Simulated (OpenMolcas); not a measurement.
# A workflow on quartet N2H3, part 2 of 2

OpenMolcas 26.06. The steps go on from the part before.

### 5 The energy at SC-NEVPT2(3,3)/STO-3G (run 4)

The input, coord.xyz:

```xyz
5

N     -0.187600    -0.818050     0.454040
N     -0.128660     0.235610    -0.368450
H      0.759840    -0.951450     0.811270
H     -1.030950     0.592300    -0.640030
H      0.587360     0.941580    -0.256830
```

The input, step4.inp:

```
* H3N2 NEVPT2
&GATEWAY
BasLib = $CurrDir
Coord = coord.xyz
Basis = STO-3G
Group = NoSym
&SEWARD
&RASSCF
FileOrb = $CurrDir/step2.RasOrb
Spin = 4
Nactel = 3 0 0
Inactive = 7
Ras2 = 3
OrbListing = Nothing
&CASPT2
SC-NEVPT2
Frozen = 2
```

The basis set STO-3G is read from a file made from the Basis Set Exchange's data (not shown).

On the command line:

```
$ export MOLCAS_MEM=1860
$ pymolcas step4.inp > step4.log
```

What it wrote:

```text
--- Start Module: gateway ---

                                              &GATEWAY

                       available to each process: 1.9 GB of memory, 1 thread

 Basis Set     1 Label: N.STO-3G
 Basis set is read from library:.
 basistype.tbl is not found

 Basis Set     2 Label: H.STO-3G
 Basis set is read from library:.
 basistype.tbl is not found

++    Symmetry information:
      ---------------------

                    Character Table for C1

                             E
                    a        1  x, y, xy, Rz, z, xz, Ry, yz, Rx, I
--

++    Basis set information:
      ----------------------

      Basis set label: N.STO-3G.........

      Electronic valence basis set:
      ------------------
      Associated Effective Charge   7.000000 au
      Associated Actual Charge      7.000000 au
      Nuclear Model: Point charge

      Shell  nPrim  nBasis  Cartesian Spherical Contaminant
         s       6       2        X
         p       3       1        X

      Basis set label: H.STO-3G.........

      Electronic valence basis set:
      ------------------
      Associated Effective Charge   1.000000 au
      Associated Actual Charge      1.000000 au
      Nuclear Model: Point charge

      Shell  nPrim  nBasis  Cartesian Spherical Contaminant
         s       3       1        X
--

++    Molecular structure info:
      -------------------------

                    ************************************************
                    **** Cartesian Coordinates / bohr, angstrom ****
                    ************************************************

     Center  Label                x              y              z                     x              y              z
        1      N1              -0.354513      -1.545890       0.858011             -0.187600      -0.818050       0.454040
        2      N2              -0.243132       0.445238      -0.696270             -0.128660       0.235610      -0.368450
        3      H3               1.435889      -1.797980       1.533078              0.759840      -0.951450       0.811270
        4      H4              -1.948213       1.119285      -1.209481             -1.030950       0.592300      -0.640030
        5      H5               1.109950       1.779328      -0.485338              0.587360       0.941580      -0.256830

                    ***************************************
                    *    InterNuclear Distances / bohr    *
                    ***************************************

               1 N1            2 N2            3 H3            4 H4            5 H5
    1 N1       0.000000
    2 N2       2.528396        0.000000
    3 H3       1.929975        3.580661        0.000000
    4 H4       3.730625        1.903950        5.242539        0.000000
    5 H5       3.873799        1.911836        4.120361        3.211293        0.000000

                    *******************************************
                    *    InterNuclear Distances / angstrom    *
                    *******************************************

               1 N1            2 N2            3 H3            4 H4            5 H5
    1 N1       0.000000
    2 N2       1.337970        0.000000
    3 H3       1.021299        1.894804        0.000000
    4 H4       1.974162        1.007527        2.774232        0.000000
    5 H5       2.049926        1.011700        2.180401        1.699343        0.000000

                    **************************************
                    *    Valence Bond Angles / degree    *
                    **************************************
                          Atom centers                 Phi
                      2 N2       1 N1       3 H3       106.08
                      1 N1       2 N2       4 H4       113.89
                      1 N1       2 N2       5 H5       120.86
                      4 H4       2 N2       5 H5       114.61

           ***************************************************************
           *              Valence Dihedral Angles / degree               *
           ***************************************************************
                    Atom centers                       Phi1     Phi2     Theta
           3 H3       1 N1       2 N2       4 H4        106.08   113.89  -167.93
           3 H3       1 N1       2 N2       5 H5        106.08   120.86   -25.25
--

            Nuclear Potential Energy             36.72799467 au

--- Stop Module: gateway /rc=_RC_ALL_IS_WELL_ ---

--- Start Module: seward ---

                                              &SEWARD

                       available to each process: 1.9 GB of memory, 1 thread

               SEWARD will generate:
                  Multipole Moment integrals up to order  2
                  Kinetic Energy integrals
                  Nuclear Attraction integrals (point charge)
                  One-Electron Hamiltonian integrals
                  Velocity integrals
                  Orbital angular momentum around ( -0.2503  -0.4610   0.0677 )
                  Velocity quadrupole around ( -0.2503  -0.4610   0.0677 )
                  Two-Electron Repulsion integrals

                   Integrals are discarded if absolute value <: 1.00E-14
                   Integral cutoff threshold is set to       <: 1.00E-16

            Nuclear Potential Energy             36.72799467 au

      Basis set specifications :
      Symmetry species         a
      Basis functions           13

--- Stop Module: seward /rc=_RC_ALL_IS_WELL_ ---

--- Start Module: rasscf ---

                                              &RASSCF

                       available to each process: 1.9 GB of memory, 1 thread

      Header of the ONEINT file:
      --------------------------

      OrdInt status: non-squared

      Cartesian coordinates in angstrom:
      -----------------------------------------------------
      No.  Label        X            Y            Z
      -----------------------------------------------------
       1   N1        -0.18760000  -0.81805000   0.45404000
       2   N2        -0.12866000   0.23561000  -0.36845000
       3   H3         0.75984000  -0.95145000   0.81127000
       4   H4        -1.03095000   0.59230000  -0.64003000
       5   H5         0.58736000   0.94158000  -0.25683000
      -----------------------------------------------------
      Nuclear repulsion energy =   36.72799467

++    Wave function specifications:
      -----------------------------

      Number of closed shell electrons          14
      Number of electrons in active shells       3
      Max number of holes in RAS1 space          0
      Max nr of electrons in RAS3 space          0
      Number of inactive orbitals                7
      Number of active orbitals                  3
      Number of secondary orbitals               3
      Spin quantum number                      1.5
      State symmetry                             1
--

++    Orbital specifications:
      -----------------------

      Symmetry species                           1
                                                 a
      Frozen orbitals                            0
      Inactive orbitals                          7
      Active orbitals                            3
      RAS1 orbitals                              0
      RAS2 orbitals                              3
      RAS3 orbitals                              0
      Secondary orbitals                         3
      Deleted orbitals                           0
      Number of basis functions                 13
--

++    CI expansion specifications:
      ----------------------------

      Number of CSFs                             1
      Number of determinants                     1
      Number of root(s) required                 1
      Root chosen for geometry opt.              1
      CI root used                               1

      highest root included in the CI            1
      max. size of the explicit Hamiltonian      1
--

++    Optimization specifications:
      ----------------------------

      RASSCF algorithm: Conventional
      Maximum number of macro iterations       200
      Maximum number of SX iterations          100
      Threshold for RASSCF energy            1.000E-08
      Threshold for max MO rotation          1.000E-01
      Threshold for max BLB element          1.000E-04
      Level shift parameter                  5.000E-01
      Make Quasi-Newton update
--

      The MO-coefficients are taken from the file:
      step2.RasOrb
      Title: RASSCF average (pseudo-natural) orbitals

      Total molecular charge    0.00

      ************************************************************************************************************************
      *                                            Wave function control section                                             *
      ************************************************************************************************************************

                                         RASSCF iterations: Energy and convergence statistics
                                         ----------------------------------------------------

          iter iter root      energy       change     param      element    value   shift minimum  type update hh:mm:ss
 Nr of preliminary CI iterations:   1
        1   1    3    1  -108.68185420    0.00E+00   3.12E-06    7  12 1  6.17E-06   0.31   0.00    SX    NO    0:00:00
        2   1    3    1  -108.68185420   -8.88E-11   2.02E-06    7  12 1  2.74E-06   0.31   0.00    SX    NO    0:00:00
        3   1    2    1  -108.68185420   -2.38E-11   1.28E-06    7  12 1  1.25E-06   0.31   0.00    SX    NO    0:00:00
        4   1    2    1  -108.68185420   -8.04E-12   8.04E-07    7  10 1 -7.04E-07   0.31   0.00    SX    NO    0:00:00
      Convergence after  4 iterations
        5   1    2    1  -108.68185420   -3.88E-12   8.04E-07    7  10 1 -4.70E-07   0.31   0.00    SX    NO    0:00:00

      ************************************************************************************************************************
                                                      Wave function printout:
                       occupation of active orbitals, and spin coupling of open shells (u,d: Spin up or down)
      ************************************************************************************************************************

      Note: transformation to natural orbitals
      has been made, which may change the order of the CSFs.

      printout of CI-coefficients larger than  0.05 for root  1
      energy=    -108.681854
      conf/sym  111     Coeff  Weight
             1  uuu   1.00000 1.00000

      Natural orbitals and occupation numbers for root  1
      sym 1:   1.000000   1.000000   1.000000

      ************************************************************************************************************************
      *                                                    Final results                                                     *
      ************************************************************************************************************************

++    Final optimization conditions:
      ------------------------------

      Average CI energy                            -108.68185420
      RASSCF energy for state  1                   -108.68185420
      Super-CI energy                                -0.00000000
      RASSCF energy change                           -0.00000000
      Max change in MO coefficients               8.444E-07
      Max non-diagonal density matrix element     8.040E-07
      Maximum BLB matrix element                 -4.698E-07
      (orbital pair   7,  10 in symmetry   1)
      Norm of electronic gradient            9.910E-07
--

      Final state energy(ies):
      ------------------------

::    RASSCF root number  1 Total energy:   -108.68185420
      Von Neumann Entropy (Root   1) =  1.50000

      Mulliken population analysis for root number:  1
      -----------------------------------------------

++    Molecular charges:
      ------------------

      Mulliken charges per centre
      ---------------------------

                N1      N2      H3      H4      H5
      Total    7.0711  7.2556  0.8265  0.8744  0.9723

      N-E     -0.0711 -0.2556  0.1735  0.1256  0.0277

      Total electronic charge=   17.000000

      Total            charge=   -0.000000
--

      Expectation values of various properties for root number:  1
      -----------------------------------------------------------

++    Molecular properties:
      ---------------------

      Charge (e):
                      =   -0.0000
      Dipole Moment (debye):
      Origin of the operator (angstrom)=   -0.1325   -0.2439    0.0358
                   X=  8.8934E-02               Y= -4.9006E-01               Z=  4.7537E-01           Total=  6.8852E-01
      Quadrupole Moment (debye*angstrom):
      Origin of the operator (angstrom)=   -0.1325   -0.2439    0.0358
                  XX= -1.0184E+01              XY= -8.1369E-01              XZ=  1.2663E+00              YY= -1.1055E+01
                  YZ= -4.8483E-01              ZZ= -1.1974E+01
      In traceless form (debye*angstrom)
                  XX=  1.3309E+00              XY= -1.2205E+00              XZ=  1.8994E+00              YY=  2.3996E-02
                  YZ= -7.2724E-01              ZZ= -1.3549E+00
--

      Mulliken spin population analysis for root number:  1
      ---------------------------------------------------

++    Molecular charges:
      ------------------

      Mulliken spin population per centre
      ---------------------------

                N1      N2      H3      H4      H5
      Total    1.8585  0.8267  0.0675  0.0474  0.2000

      Total electronic spin=    3.000000
--

      Average orbitals are written to the RASORB file
      Natural orbitals for root   1 are written to the RASORB.1 file
      Spin density orbitals for root   1 are written to the SPDORB.1 file

--- Stop Module: rasscf /rc=_RC_ALL_IS_WELL_ ---

--- Start Module: caspt2 ---

                                              &CASPT2

                       available to each process: 1.9 GB of memory, 1 thread

 ###############################################################################
 ###    WARNING: User changed nr of frozen orbitals.                         ###
 ###############################################################################

++    Wave function specifications:
      -----------------------------

      Number of closed shell electrons          10
      Number of electrons in active shells       3
      Max number of holes in RAS1 space          0
      Max number of electrons in RAS3 space      0
      Number of inactive orbitals                5
      Number of active orbitals                  3
      Number of secondary orbitals               3
      Spin quantum number                      1.5
      State symmetry                             1
      Number of CSFs                             1
      Number of CASSCF root(s) available         1
      NEVPT2 state passed to geometry opt.       1
      A file JOBMIX will be created
      This is a high spin open shell RHF reference function
--

++    Orbital specifications:
      -----------------------

      Symmetry species                           1
                                                 a
      Frozen orbitals                            2
      Inactive orbitals                          5
      Active orbitals                            3
      Secondary orbitals                         3
      Deleted orbitals                           0
      Number of basis functions                 13
--

++    NEVPT2 specifications:
      ----------------------

      Type of calculation                        SS-NEVPT2
      Internal contraction for energies          partially and strongly contracted
                                                 (PC-NEVPT2 and SC-NEVPT2)
      Denominator threshold for SC-NEVPT2        1.00E-09
      Fock operator                              state-specific
      0th-order Hamiltonian                      DYALL
      IPEA shift                                 0.00
      Real shift                                 0.00
      Imaginary shift                            0.00
      The input orbitals will be transformed to quasi-canonical
--

--------------------------------------------------------------------------------
 Estimated memory requirements:
  POLY3 :                   250087
  RHS:                      250953
  SIGMA :                   251080
  PRPCTL:                        0
 Available workspace:    232491943

++ NEVPT2 computation for group   1

********************************************************************************
 Multi-State initialization phase begins for group   1
--------------------------------------------------------------------------------
********************************************************************************
 Compute H0 matrices for state    1
--------------------------------------------------------------------------------
--------------------------------------------------------------------------------
 H0 matrices have been computed.

********************************************************************************
  NEVPT2 EQUATION SOLUTION
--------------------------------------------------------------------------------
 ###############################################################################
 ###    Location: AixRd                                                      ###
 ###    File: LUCIEX                                                         ###
 ###    Premature abort while reading buffer from disk                       ###
 ###    End of file reached                                                  ###
 ###############################################################################

--- Stop Module: caspt2 /rc=-6 ---

.########################.
.# Non-zero return code #.
.########################.

    Timing: Wall=1.29 User=0.98 System=0.30
```

Run time: 1.5 s. Hardware: 1 thread of Arm Neoverse V2, shared host; peak memory 0.37 GiB.

The job broke off with an error.

### 6 The energy at MRCI(3,3)/STO-3G (run 5)

coord.xyz is that of step 5.

The input, step5.inp:

```
&GATEWAY
 BasLib=$CurrDir
 Coord=coord.xyz
 Basis=STO-3G
 Group=NoSym

&SEWARD

&RASSCF
 FileOrb=$CurrDir/step2.RasOrb
 Spin=4
 Nactel=3 0 0
 Inactive=7
 Ras2=3
 OrbListing=Nothing

&MOTRA
 LumOrb
 Frozen=2

&GUGA
 Electrons=13
 Spin=4
 Inactive=5
 Active=3
 CIAll=1

&MRCI
 SDCI
```

The basis set STO-3G is read from a file made from the Basis Set Exchange's data (not shown).

On the command line:

```
$ export MOLCAS_MEM=1860
$ pymolcas step5.inp > step5.log
```

What it wrote, shortened:

```text
--- Start Module: gateway ---
[...]
--- Stop Module: gateway /rc=_RC_ALL_IS_WELL_ ---
[...]
      Basis functions           13
[...]
      Number of active orbitals                  3
[...]
      Spin quantum number                      1.5
[...]
      Active orbitals                            3
[...]
      Number of CSFs                             1
[...]
      Number of root(s) required                 1
[...]
      Convergence after  4 iterations
[...]
      printout of CI-coefficients larger than  0.05 for root  1
      energy=    -108.681854
      conf/sym  111     Coeff  Weight
             1  uuu   1.00000 1.00000
      Natural orbitals and occupation numbers for root  1
      sym 1:   1.000000   1.000000   1.000000
      ************************************************************************************************************************
      *                                                    Final results                                                     *
[...]
::    RASSCF root number  1 Total energy:   -108.68185420
[...]
      Dipole Moment (debye):
      Origin of the operator (angstrom)=   -0.1325   -0.2439    0.0358
                   X=  8.8934E-02               Y= -4.9006E-01               Z=  4.7537E-01           Total=  6.8852E-01
      Quadrupole Moment (debye*angstrom):
[...]
      *** WARNING: Default frozen orbitals is overwritten by user input.
      *** Default values:   2
[...]
--- Start Module: guga ---
[...]
--- Stop Module: guga /rc=_RC_ALL_IS_WELL_ ---
--- Start Module: mrci ---
[...]
       (But an ACPF correction will be computed)
       USE THE DEFAULT ACPF G-VALUE GFAC=  0.15384615384615385
[...]
                      CI ENERGY:  -108.79028896
[...]
                ACPF CORRECTION:    -0.01197906
[...]
      Total electronic charge=   17.000000
      Total            charge=   -0.000000
[...]
     ACPF CORRECTION:     -0.01197906
[...]
  CI State   1     Total energy:   -108.79028896     QDav:     -0.01444726     QACPF:     -0.01197906
[...]
--- Stop Module: mrci /rc=_RC_ALL_IS_WELL_ ---
[...]
```

Run time: 1.5 s. Hardware: 1 thread of Arm Neoverse V2, shared host; peak memory 0.37 GiB.

### 7 Outcome

This closing draws on all 2 parts.

```
                                                 quantity                value
                          run 1, UHF/STO-3G: total energy        -108.65897 Eh
                         run 1, UHF/STO-3G: dipole moment               0.44 D
                                  run 1, UHF/STO-3G: ⟨S²⟩                3.764
                  run 2, CASSCF(3,3)/STO-3G: total energy        -108.68185 Eh
run 2, CASSCF(3,3)/STO-3G: dipole moment (CASSCF density)               0.69 D
                  run 3, CASPT2(3,3)/STO-3G: total energy        -108.76286 Eh
run 3, CASPT2(3,3)/STO-3G: dipole moment (CASSCF density)               0.69 D
                    run 5, MRCI(3,3)/STO-3G: total energy        -108.79029 Eh
  run 5, MRCI(3,3)/STO-3G: dipole moment (CASSCF density)               0.69 D
                             run 4, SC-NEVPT2(3,3)/STO-3G  no result (crashed)
```

The run (run 1, UHF/STO-3G) may have ended on a state above the lowest. Mulliken charges (run 3, CASPT2(3,3)/STO-3G) of the CASSCF density run from -0.26 on N2 to +0.17 on H3; they depend strongly on the basis. 1 of the 5 runs did not end normally.
